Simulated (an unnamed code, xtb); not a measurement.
Molecule: N2, charge 0, multiplicity 3. SMILES of the parent species: N#N
Structure (B3LYP-D3(BJ)/def2-TZVP (unnamed code) minimum search):
```
N
N 1 1.2725
```
Charge 0, spin multiplicity 3.

Harmonic wavenumbers from GFN2-xTB (xtb, at its own minimum), cm⁻¹: 2138.

Task: Give the harmonic wavenumbers at B3LYP-D3(BJ)/def2-TZVP (unnamed code, finite differences of forces, unscaled).

Result: 1571 cm⁻¹. Zero-point energy 2.2 kcal/mol.

Task: From these and the geometry, give the ideal-gas thermochemistry at 298.15 K and 1 atm (rigid rotor, harmonic oscillator).

Result: Point group D∞h, rotational symmetry number 2. Rotational constants 44.57, 44.57 GHz. S(trans) 35.93, S(rot) 10.42, S(vib) 0.01, S(elec, spin only) 2.18, S 48.5 cal/(mol K). H(298) - H(0) 2.08 kcal/mol; G - E(el) -10.1 kcal/mol.
